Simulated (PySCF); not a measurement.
Isomers of C5H10O, mass 86.073 u with the commonest isotopes. Method: PBE0/pcSseg-1 in PySCF (dipole) on a GFN2-xTB geometry, gas phase. One conformer each, none proved a minimum here; rigid rotors.

Question: Order these by rotational constant A, largest first.
A. `[CH2:1]=[CH:2][CH2:3][O:4][CH2:5][CH3:6]` with C1–C2–C3–O4 -141°, C2–C3–O4–C5 -178°, C3–O4–C5–C6 -179°
B. `[CH3:1][CH2:2][CH2:3][C:4]([CH3:5])=[O:6]` with C1–C2–C3–C4 180°, C2–C3–C4–C5 180°
C. `[CH3:1][CH2:2][CH2:3][CH2:4][CH:5]=[O:6]` with C1–C2–C3–C4 180°, C2–C3–C4–C5 180°, C3–C4–C5–O6 0°
D. `[CH2:1]=[CH:2][O:3][CH:4]([CH3:5])[CH3:6]` with C1–C2–O3–C4 0°, C2–O3–C4–C5 -158°
E. `[CH2:1]=[C:2]([CH3:3])[CH2:4][O:5][CH3:6]` with C1–C2–C4–O5 -123°, C2–C4–O5–C6 180°
F. `[CH2:1]1[CH2:2][CH2:3][O:4][CH2:5][CH2:6]1` with C6–C1–C2–C3 54°, C1–C2–C3–O4 -57°, C2–C3–O4–C5 60°, C3–O4–C5–C6 -60°
G. `[CH3:1]/[CH:2]=[CH:3]\[CH2:4][CH2:5][OH:6]` with C2–C3–C4–C5 -97°, C3–C4–C5–O6 67°, C4–C5–O6–H -52°

Answer: A (16009 MHz), C (10347 MHz), B (8343 MHz), E (7391 MHz), D (6378 MHz), G (5432 MHz), F (4744 MHz).

Question: Order these by rotational constant B, smallest first.
A. `[CH3:1]/[CH:2]=[CH:3]\[CH2:4][CH2:5][OH:6]` with C2–C3–C4–C5 -97°, C3–C4–C5–O6 67°, C4–C5–O6–H -52° ((3Z)-3-penten-1-ol)
B. `[CH2:1]=[CH:2][CH2:3][O:4][CH2:5][CH3:6]` with C1–C2–C3–O4 -141°, C2–C3–O4–C5 -178°, C3–O4–C5–C6 -179°
C. `[CH2:1]=[C:2]([CH3:3])[CH2:4][O:5][CH3:6]` with C1–C2–C4–O5 -123°, C2–C4–O5–C6 180°
D. `[CH3:1][CH2:2][CH2:3][C:4]([CH3:5])=[O:6]` with C1–C2–C3–C4 180°, C2–C3–C4–C5 180°
E. `[CH3:1]/[CH:2]=[C:3](\[CH3:4])[O:5][CH3:6]` with C2–C3–O5–C6 0° (trans-2-methoxy-2-butene)
F. `[CH3:1][CH2:2][CH2:3][CH2:4][CH:5]=[O:6]` with C1–C2–C3–C4 180°, C2–C3–C4–C5 180°, C3–C4–C5–O6 0°
G. `[CH2:1]1[CH2:2][CH2:3][O:4][CH2:5][CH2:6]1` with C6–C1–C2–C3 54°, C1–C2–C3–O4 -57°, C2–C3–O4–C5 60°, C3–O4–C5–C6 -60°

Answer: B (1378 MHz), F (1489 MHz), D (1826 MHz), C (2048 MHz), A (2406 MHz), E (2562 MHz), G (4515 MHz).

Question: Order these by out-of-plane moment Σ m c² = (Ia + Ib − Ic)/2, largest first.
A. `[CH3:1]/[CH:2]=[C:3](\[CH3:4])[O:5][CH3:6]` with C2–C3–O5–C6 0° (trans-2-methoxy-2-butene)
B. `[CH2:1]=[C:2]([CH3:3])[CH2:4][O:5][CH3:6]` with C1–C2–C4–O5 -123°, C2–C4–O5–C6 180°
C. `[CH2:1]=[CH:2][CH2:3][O:4][CH2:5][CH3:6]` with C1–C2–C3–O4 -141°, C2–C3–O4–C5 -178°, C3–O4–C5–C6 -179°
D. `[CH3:1]/[CH:2]=[CH:3]\[CH2:4][CH2:5][OH:6]` with C2–C3–C4–C5 -97°, C3–C4–C5–O6 67°, C4–C5–O6–H -52° ((3Z)-3-penten-1-ol)
E. `[CH2:1]=[CH:2][O:3][CH:4]([CH3:5])[CH3:6]` with C1–C2–O3–C4 0°, C2–O3–C4–C5 -158°
F. `[CH3:1][CH2:2][CH2:3][C:4]([CH3:5])=[O:6]` with C1–C2–C3–C4 180°, C2–C3–C4–C5 180°
G. `[CH2:1]1[CH2:2][CH2:3][O:4][CH2:5][CH2:6]1` with C6–C1–C2–C3 54°, C1–C2–C3–O4 -57°, C2–C3–O4–C5 60°, C3–O4–C5–C6 -60° (tetrahydropyran)

Answer: D (22.18 u·Å²), E (19.22 u·Å²), G (13.19 u·Å²), B (11.89 u·Å²), C (9.27 u·Å²), F (6.25 u·Å²), A (4.74 u·Å²).

| SMILES | point group | Ia (u·Å²) | Ib (u·Å²) | Ic (u·Å²) | κ | μa (D) | μb (D) | μc (D) |
| --- | --- | --- | --- | --- | --- | --- | --- | --- |
| C/C=C\CCO | C1 | 93.04 | 210.03 | 258.72 | -0.74 | 1.09 | 1.15 | 0.17 |
| CCCC(C)=O | Cs | 60.57 | 276.74 | 324.81 | -0.92 | 0.42 | 2.74 | 0.00 |
| C/C=C(\C)OC | – | 91.93 | 197.25 | 279.70 | -0.59 | 0.01 | 0.70 | 0.01 |
| CCCCC=O | Cs | 48.84 | 339.31 | 375.67 | -0.97 | 1.18 | 2.41 | 0.00 |
| C1CCOCC1 | Cs | 106.53 | 111.93 | 192.08 | 0.78 | 1.33 | 0.00 | 0.62 |
| C=C(C)COC | C1 | 68.38 | 246.81 | 291.41 | -0.89 | 0.65 | 0.38 | 0.97 |
| C=COC(C)C | C1 | 79.24 | 209.03 | 249.82 | -0.82 | 0.66 | 0.63 | 0.52 |
| C=CCOCC | C1 | 31.57 | 366.65 | 379.67 | -0.99 | 0.29 | 1.22 | 0.10 |

Run times: 8 timed runs behind this (PBE0/pcSseg-1 NMR shielding; inputs of 16 atoms) took 13 to 22 s of wall time each (median 16 s), on one thread (processor not recorded).
